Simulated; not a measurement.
**VI₃: from a trial structure to a relaxed crystal**

Theory: DFT PBE, scalar-relativistic, plane waves, PAW. Cutoff 420 eV, Γ-centred k mesh, Gaussian smearing, collinear spin, first started from parallel moments.

VI₃ was placed on the ReO3 structure type (Pm-3m, No. 221), with V in place of Re, I in place of O, at a guessed volume.

```yaml
crystal:
  lattice:
    - [5.86839, 0.00000, 0.00000]
    - [0.00000, 5.86839, 0.00000]
    - [0.00000, 0.00000, 5.86839]
  atoms:
    - { symbol: V, position: [0.00000, 0.00000, 0.00000] }
    - { symbol: I, position: [0.50000, 0.00000, 0.00000] }
    - { symbol: I, position: [0.00000, 0.50000, 0.00000] }
    - { symbol: I, position: [0.00000, 0.00000, 0.50000] }
```

Steps on the 8×8×8 mesh (4 atoms). 5 of 6 steps are shown, and the free energy counts from the last. Trial steps that were taken back and renewals of the plane-wave basis can be among the rows.

```tsv
step	ΔF (meV/atom)	V (Å³/atom)	P (GPa)
1	81.1	50.52	-2.85
2	7.9	45.05	-1.17
3	0.9	41.92	0.61
4	-0.7	42.94	-0.06
6	0.0	42.85	0.00
```

A final relaxation ran on a 8×8×8 mesh. The relaxed crystal, Pm-3m (No. 221):

Space group Pm-3m (No. 221). a = 5.555 Å, b = 5.555 Å, c = 5.555 Å, α = 90.00°, β = 90.00°, γ = 90.00°
```csv
atom,site,symmetry,x,y,z
V,1a,m-3m,0.0000,0.0000,0.0000
I,3d,4/mm.m,0.5000,0.0000,0.0000
```

For VI₃, the volume per atom is 42.85 Å³. The density is 4.18 g/cm³, the energy over the elements is -0.17 eV/atom and the gap on the 8×8×8 mesh is 0 eV (a metal). The net moment per atom is 0.50 μB. The largest site moment is 2.03 μB.

Energies over the elements count from the elements' standard structures at the same level, with no empirical corrections.

The final run used a 8×8×8 mesh on its 4-atom cell and 0.10 eV smearing. The k mesh leaves about 4 meV/atom of noise in metals. Spin–orbit coupling is left out.

A structure relaxed within its symmetry needn't be a true minimum.

Cost: 3 runs of about 5.7 core-minutes in all, on Arm Neoverse V2 (shared hosts).